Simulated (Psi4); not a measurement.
# CS (carbon monosulfide) at TPSS/def2-SVP (sweep point 5)

What is the vertical ionisation energy of CS (carbon monosulfide) at TPSS/def2-SVP (sweep point 5)? 

Program for the calculation: Psi4 1.11.

4 further runs of the same task are left out: 4 set aside as unsound or not needed.

### 1 The structure to begin with

CS has 2 atoms, charge 0, and is taken as a singlet. As SMILES, `[C-]#[S+]`. The bond length is the measured one.

Bond lengths: C1–S2 1.535 Å.

### 2 The energy at TPSS/def2-SVP (sweep point 5)

File job.inp:

```
memory 1.6 GB

molecule {
  0 1
  C      0.000000     0.000000     0.000000
  S      0.000000     0.000000     1.534941
  symmetry c1
}

set {
  basis def2-SVP
  puream true
  scf_type pk
  dft_radial_points 75
  dft_spherical_points 302
}

energy('tpss')
print_variables()
```

Run with:

```sh
$ psi4 job.inp job.out -n 1
```

job.out:

```text
[...]
  Running in c1 symmetry.
[...]
  Nuclear repulsion =   33.096394079199136
[...]
  Multiplicity = 1
[...]
  Nalpha       = 11
  Nbeta        = 11
[...]
    Number of basis functions: 32
[...]
   @RKS iter   1:  -435.88486777224352   -6.29257e-02   1.82507e-02 ADIIS/DIIS
[...]
   @RKS iter   8:  -436.08918855777762   -2.91055e-09   6.55917e-07 DIIS
[...]
    Orbital Energies [Eh]
    ---------------------
    Doubly Occupied:
       1A    -88.388687     2A    -10.087943     3A     -7.794497
       4A     -5.776338     5A     -5.776338     6A     -5.776131
       7A     -0.780707     8A     -0.480335     9A     -0.330307
      10A     -0.330307    11A     -0.274282
[...]
  @RKS Final Energy:  -436.08918855777762
   => Energetics <=
    Nuclear Repulsion Energy =             33.0963940791991362
    One-Electron Energy =                -665.6487555311518918
    Two-Electron Energy =                 227.4602321237829301
    DFT Exchange-Correlation Energy =     -30.9970592296078422
    Empirical Dispersion Energy =           0.0000000000000000
    VV10 Nonlocal Energy =                  0.0000000000000000
    Total Energy =                       -436.0891885577776179
[...]
 Multipole Moments:
 ------------------------------------------------------------------------------------
     Multipole            Electronic (a.u.)      Nuclear  (a.u.)        Total (a.u.)
 ------------------------------------------------------------------------------------
 L = 1.  Multiply by 2.5417464519 to convert [e a0] to [Debye]
 Dipole X            :         -0.0000000            0.0000000           -0.0000000
 Dipole Y            :         -0.0000000            0.0000000           -0.0000000
 Dipole Z            :          0.6938943            0.0110540            0.7049483
 Magnitude           :                                                    0.7049483
[...]
```

Wall time 5.4 s (1 thread of Intel Xeon Platinum 8488C (Sapphire Rapids), shared host); peak memory 0.28 GiB.

### 3 The doublet cation, same level

File calc.inp:

```
memory 1.6 GB

molecule m {
  1 2
  C      0.000000     0.000000     0.000000
  S      0.000000     0.000000     1.534941
  symmetry c1
}

set {
  basis def2-SVP
  reference uks
  puream true
  scf_type pk
  dft_radial_points 75
  dft_spherical_points 302
  maxiter 150
}

e_tot, wfn = energy('tpss', return_wfn=True)
print_variables()
```

Run with:

```sh
$ psi4 -n 1 calc.inp calc.out
```

calc.out:

```text
[...]
  Running in c1 symmetry.
[...]
  Nuclear repulsion =   33.096394079199136
[...]
  Multiplicity = 2
[...]
  Nalpha       = 11
  Nbeta        = 10
[...]
    Number of basis functions: 32
[...]
   @UKS iter   1:  -435.60345435069843    2.18488e-01   1.02254e-02 DIIS/ADIIS
[...]
   @UKS iter  10:  -435.67298596542929   -4.42100e-09   3.49840e-07 DIIS
[...]
   @S^2 Observed:                7.999987968E-01
[...]
    Orbital Energies [Eh]
    ---------------------
    Alpha Occupied:
       1A    -88.745178     2A    -10.482285     3A     -8.143190
       4A     -6.129305     5A     -6.123638     6A     -6.123638
       7A     -1.111882     8A     -0.814555     9A     -0.672137
      10A     -0.644391    11A     -0.644391
    Alpha Virtual:
      12A     -0.446971    13A     -0.446971    14A     -0.190147
      15A      0.003459    16A      0.111078    17A      0.174671
      18A      0.176158    19A      0.176158    20A      0.258467
      21A      0.258467    22A      0.270353    23A      0.270358
      24A      0.424967    25A      0.424967    26A      0.487411
[...]
  @UKS Final Energy:  -435.67298596542929
   => Energetics <=
    Nuclear Repulsion Energy =             33.0963940791991362
    One-Electron Energy =                -658.1209818828087919
    Two-Electron Energy =                 220.0216426891551009
    DFT Exchange-Correlation Energy =     -30.6700408509747611
    Empirical Dispersion Energy =           0.0000000000000000
    VV10 Nonlocal Energy =                  0.0000000000000000
    Total Energy =                       -435.6729859654292909
[...]
 Multipole Moments:
 ------------------------------------------------------------------------------------
     Multipole            Electronic (a.u.)      Nuclear  (a.u.)        Total (a.u.)
 ------------------------------------------------------------------------------------
 L = 1.  Multiply by 2.5417464519 to convert [e a0] to [Debye]
 Dipole X            :         -0.0000000            0.0000000           -0.0000000
 Dipole Y            :         -0.0000000            0.0000000           -0.0000000
 Dipole Z            :         -0.3332220            0.0110540           -0.3221680
 Magnitude           :                                                    0.3221680
[...]
```

Wall time 6.6 s (1 thread of Intel Xeon Platinum 8488C (Sapphire Rapids), shared host); peak memory 0.28 GiB.

### 4 Results

At TPSS/def2-SVP (sweep point 5):

| quantity | value |
| --- | --- |
| singlet CS: total energy | -436.08919 Eh |
| singlet CS: dipole moment | 1.79 D |
| singlet CS: HOMO energy | -7.46 eV |
| singlet CS: LUMO energy | -3.10 eV |
| singlet CS: HOMO–LUMO gap | 4.36 eV |
| doublet cation: total energy | -435.67299 Eh |
| doublet cation: HOMO energy (highest over α and β) | -17.27 eV |
| doublet cation: LUMO energy (lowest over α and β) | -14.85 eV |
| doublet cation: ⟨S²⟩ | 0.800 |
| vertical ionisation energy (to the doublet cation) | 11.325 eV |

In words: The vertical ionisation energy comes to 11.33 eV (261 kcal/mol). −ε(HOMO) before ionisation, 7.46 eV, is 3.86 eV below this ionisation energy.
